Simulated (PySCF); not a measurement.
Species: C₅H₇N.
Atom-mapped SMILES: `[H]/[N:2]=[CH:3]\[C@:4]12[CH2:5][C@H:6]1[CH2:7]2` (hydrogens: H1 on N2; H8 on C3; H9, H10 on C5; H11 on C6; H12, H13 on C7)

Geometry (PBE0-D3(BJ)/def2-SVP, Å), atoms numbered from 1 in this order:
```xyz
13
C5H7N angstrom
H      2.3407    0.9324    0.3134
N      2.4754    0.1815   -0.3744
C      1.3973   -0.4778   -0.5071
C      0.1161   -0.2300    0.1504
C     -1.1491   -1.0343    0.1169
C     -1.1418    0.3495   -0.4172
C     -0.4504    1.0345    0.7111
H      1.4026   -1.3401   -1.1980
H     -1.1917   -1.8521   -0.6116
H     -1.6603   -1.2443    1.0677
H     -1.3149    0.7003   -1.4338
H     -0.9083    1.0192    1.7107
H      0.0845    1.9611    0.4719
```

The closed-shell ground state was solved at several levels (PySCF, density fitting, gas phase, non-relativistic).

```json
{"level": "B3LYP/def2-SVPD", "basis functions": "176", "total energy (Eh)": "-249.2338", "HOMO (eV)": "-7.04", "LUMO (eV)": "-0.63", "gap (eV)": "6.41", "dipole (D)": "2.73"}
{"level": "PBE0/pcSseg-1", "basis functions": "137", "total energy (Eh)": "-249.0729", "HOMO (eV)": "-7.20", "LUMO (eV)": "-0.23", "gap (eV)": "6.97", "dipole (D)": "2.59"}
{"level": "mPW1PW91/pcSseg-2", "basis functions": "314", "total energy (Eh)": "-249.4337", "HOMO (eV)": "-7.22", "LUMO (eV)": "-0.36", "gap (eV)": "6.86", "dipole (D)": "2.71"}
```

Q: Estimate the row for B3LYP/pcJ-1, a basis of 232 functions; the other rows only guide the guess.

A: Total energy -249.4102 Eh, HOMO -6.97 eV, LUMO -0.44 eV, gap 6.53 eV, dipole 2.59 D.

Q: Over all these levels, which gives the widest orbital gap and which the narrowest?

A: PBE0/pcSseg-1 (global hybrid, 25 % exact exchange) has the widest, 6.97 eV, and B3LYP/def2-SVPD (global hybrid, 20 % exact exchange) the narrowest, 6.41 eV. Functional and basis both differ between the two, so the spread mixes both effects.

Q: How far do the dipole and the HOMO energy spread over the levels?

A: The dipole runs from 2.59 to 2.73 D (mean 2.65 D) and the HOMO from -7.22 to -6.97 eV.

One conformer stands for the species.

Wall-clock times with 13 atoms in the input: PBE0/pcSseg-1 NMR shielding, 9.5 s; B3LYP/pcJ-1 indirect spin-spin coupling, 27 s; mPW1PW91/pcSseg-2 NMR shielding, 36 s; TDDFT B3LYP/def2-SVPD, 58 s. They ran on one thread (processor not recorded). The times give a sense of scale, and aren't a controlled comparison.
